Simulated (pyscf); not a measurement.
This saddle point was located with ωB97X-D3(BJ)/def2-SVP in PySCF.

```xyz
14

Si     1.3036     0.2305     0.1385
N     -0.4654     0.7696    -0.1245
C     -1.3225    -0.3495    -0.5874
C     -1.0343     1.4122     1.0857
H      1.8563    -0.7808     1.1081
H      1.9467     1.5378     0.4562
H      1.6554    -0.2401    -1.2321
H     -2.2893     0.0697    -0.9146
H     -0.8413    -0.8411    -1.4450
H     -1.4805    -1.0849     0.2147
H     -1.9926     1.8832     0.8074
H     -1.1927     0.6762     1.8873
H     -0.3449     2.1932     1.4370
H     -0.7372     1.6519    -1.0068
```
Charge 0, spin multiplicity 2.

Surface: doublet, charge 0. Lowest wavenumbers (cm⁻¹): 2144i, 126, 182, 226, 281.

Question: Which two sides does it connect, and which bonds change?

Answer: `[CH3][N]([CH3])[SiH3]` + `[H]` [doublet] ⇌ `[SiH3]` [doublet] + `[CH3][NH][CH3]`, a substitution at N read from left to right: N–Si broken and H–N formed. At ωB97M-D3(BJ)/def2-TZVP it lies +0.65 eV from the left side and +0.92 eV from the right (each side as separated species at their lowest minima found). On the product side the descent ends in a complex, 0.34 eV under the separated species and 1.29 eV under the saddle at ωB97X-D3(BJ)/def2-TZVP. At ωB97X-D3(BJ)/def2-TZVP the barrier from the zero used here is 0.78 eV. The same reactants have a lower exit, to H₃C–N(CH₃)–SiH₂• + H₂ (barrier +0.16 eV at ωB97M-D3(BJ)/def2-TZVP, against +0.65 eV here). H₃C–NH–CH₃ lies 0.34 eV over its isomer H₃C–CH₂–NH₂ (electronic energy, ωB97M-D3(BJ)/def2-TZVP). One saddle was located; it need not be the lowest between these sides. The angle at the attacked N is 120°.
